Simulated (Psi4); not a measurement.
# H3NO (hydroxylamine) at B3LYP/aug-cc-pVDZ (sweep point 7)

What is the vertical singlet–triplet gap of H3NO (hydroxylamine) at B3LYP/aug-cc-pVDZ (sweep point 7)? Input form: a Python script.

Program for the calculation: Psi4 1.11.

4 further runs of the same task are left out: 4 set aside as unsound or not needed.

## 1. The molecule

H3NO has 5 atoms, charge 0, and is taken as a singlet. As SMILES, `NO`. The coordinates come from a GFN2-xTB relaxation. This is one conformer, not always the lowest.

Bond lengths: N1–O2 1.432 Å, N1–H3 1.020 Å, N1–H4 1.020 Å, O2–H5 0.966 Å. Angles: N1–O2–H5 105.0°, O2–N1–H3 105.6°, O2–N1–H4 105.6°, H3–N1–H4 107.4°.

## 2. The energy at B3LYP/aug-cc-pVDZ (sweep point 7)

File job.py:

```python
import psi4

psi4.set_memory('1600 MB')
psi4.set_num_threads(1)
psi4.set_output_file('output.dat', False)

mol = psi4.geometry("""
0 1
N     -0.178910    -0.366440    -0.312920
O      0.371730     0.674250     0.501760
H     -0.161770    -1.206140     0.265260
H     -1.156690    -0.114310    -0.454620
H      1.125640     1.012630     0.000530
symmetry c1
""")

options = {'puream': True, 'scf_type': 'pk', 'dft_radial_points': 150, 'dft_spherical_points': 974}
psi4.set_options(options)

energy_value = psi4.energy('b3lyp/aug-cc-pVDZ', molecule=mol)
print(f'b3lyp/aug-cc-pVDZ energy: {energy_value:.10f} Eh')
```

Launch:

```console
$ python job.py
```

output.dat:

```text
[...]
  Running in c1 symmetry.
[...]
  Nuclear repulsion =   39.301944041809605
[...]
  Multiplicity = 1
[...]
  Nalpha       = 9
  Nbeta        = 9
[...]
    Number of basis functions: 73
[...]
   @RKS iter   1:  -131.54719169521601   -2.87532e-01   9.17825e-03 ADIIS/DIIS
[...]
   @RKS iter   7:  -131.74448936465669   -3.21927e-07   5.64609e-07 DIIS
[...]
    Orbital Energies [Eh]
    ---------------------
    Doubly Occupied:
       1A    -19.180472     2A    -14.375676     3A     -1.066016
       4A     -0.812558     5A     -0.512226     6A     -0.510583
       7A     -0.444091     8A     -0.304587     9A     -0.266649
[...]
  @RKS Final Energy:  -131.74448936465669
   => Energetics <=
    Nuclear Repulsion Energy =             39.3019440418096053
    One-Electron Energy =                -257.5167809181936036
    Two-Electron Energy =                  99.8771510143211856
    DFT Exchange-Correlation Energy =     -13.4068035025938812
    Empirical Dispersion Energy =           0.0000000000000000
    VV10 Nonlocal Energy =                  0.0000000000000000
    Total Energy =                       -131.7444893646566868
[...]
 Multipole Moments:
 ------------------------------------------------------------------------------------
     Multipole            Electronic (a.u.)      Nuclear  (a.u.)        Total (a.u.)
 ------------------------------------------------------------------------------------
 L = 1.  Multiply by 2.5417464519 to convert [e a0] to [Debye]
 Dipole X            :          0.3561429           -0.4551173           -0.0989745
 Dipole Y            :          0.5690804           -0.7396386           -0.1705582
 Dipole Z            :          0.3634604           -0.4680293           -0.1045689
 Magnitude           :                                                    0.2232055
[...]
```

The script printed:

```text
b3lyp/aug-cc-pVDZ energy: -131.7444893647 Eh
```

Run time: 16 s. Hardware: 1 thread of Intel Xeon Platinum 8488C (Sapphire Rapids), shared host; peak memory 1.1 GiB.

## 3. The triplet, same level

File job.py:

```python
import psi4

psi4.set_memory('1600 MB')
psi4.set_num_threads(1)
psi4.core.set_output_file('output.dat', False)

mol = psi4.geometry("""
0 3
N     -0.178910    -0.366440    -0.312920
O      0.371730     0.674250     0.501760
H     -0.161770    -1.206140     0.265260
H     -1.156690    -0.114310    -0.454620
H      1.125640     1.012630     0.000530
symmetry c1
""")

options = {'basis': 'aug-cc-pVDZ', 'reference': 'uks', 'puream': True, 'scf_type': 'pk', 'dft_radial_points': 150, 'dft_spherical_points': 974, 'maxiter': 150}
psi4.set_options(options)

result, w = psi4.energy('b3lyp', return_wfn=True)
print(f'b3lyp energy: {result:.10f} Eh')
```

Launch:

```console
$ python job.py
```

output.dat:

```text
[...]
  Running in c1 symmetry.
[...]
  Nuclear repulsion =   39.301944041809605
[...]
  Multiplicity = 3
[...]
  Nalpha       = 10
  Nbeta        = 8
[...]
    Number of basis functions: 73
[...]
   @UKS iter   1:  -131.27977840749833   -2.01185e-02   9.92517e-03 ADIIS/DIIS
[...]
   @UKS iter  13:  -131.52710552358221   -1.45603e-08   3.65865e-07 DIIS
[...]
   @S^2 Observed:                2.005023874E+00
[...]
    Orbital Energies [Eh]
    ---------------------
    Alpha Occupied:
       1A    -19.229991     2A    -14.504242     3A     -1.143314
       4A     -0.914780     5A     -0.604472     6A     -0.589790
       7A     -0.548980     8A     -0.414355     9A     -0.363847
      10A     -0.088551
    Alpha Virtual:
      11A     -0.048845    12A     -0.002198    13A      0.005273
      14A      0.054138    15A      0.071990    16A      0.089417
      17A      0.100772    18A      0.105445    19A      0.119084
      20A      0.119710    21A      0.131794    22A      0.152431
      23A      0.235892    24A      0.274279    25A      0.275134
[...]
  @UKS Final Energy:  -131.52710552358221
   => Energetics <=
    Nuclear Repulsion Energy =             39.3019440418096053
    One-Electron Energy =                -256.0487964507260017
    Two-Electron Energy =                  98.5491822367547883
    DFT Exchange-Correlation Energy =     -13.3294353514206101
    Empirical Dispersion Energy =           0.0000000000000000
    VV10 Nonlocal Energy =                  0.0000000000000000
    Total Energy =                       -131.5271055235822075
[...]
 Multipole Moments:
 ------------------------------------------------------------------------------------
     Multipole            Electronic (a.u.)      Nuclear  (a.u.)        Total (a.u.)
 ------------------------------------------------------------------------------------
 L = 1.  Multiply by 2.5417464519 to convert [e a0] to [Debye]
 Dipole X            :          0.4339900           -0.4551173           -0.0211273
 Dipole Y            :          0.6424441           -0.7396386           -0.0971944
 Dipole Z            :          0.3637296           -0.4680293           -0.1042996
 Magnitude           :                                                    0.1441233
[...]
```

Standard output:

```text
b3lyp energy: -131.5271055236 Eh
```

Wall time 39 s (1 thread of Intel Xeon Platinum 8488C (Sapphire Rapids), shared host); peak memory 1.1 GiB.

## 4. Results

Level: B3LYP/aug-cc-pVDZ (sweep point 7).

| quantity | value |
| --- | --- |
| singlet: total energy | -131.74449 Eh |
| singlet: dipole moment | 0.57 D |
| singlet: HOMO energy | -7.26 eV |
| singlet: LUMO energy | -0.39 eV |
| singlet: HOMO–LUMO gap | 6.87 eV |
| triplet: total energy | -131.52711 Eh |
| triplet: dipole moment | 0.37 D |
| triplet: HOMO energy (highest over α and β) | -2.41 eV |
| triplet: ⟨S²⟩ | 2.005 |
| vertical energy of the triplet above the singlet | 5.915 eV |

At this shape the triplet lies 5.92 eV (571 kJ/mol) above the singlet.
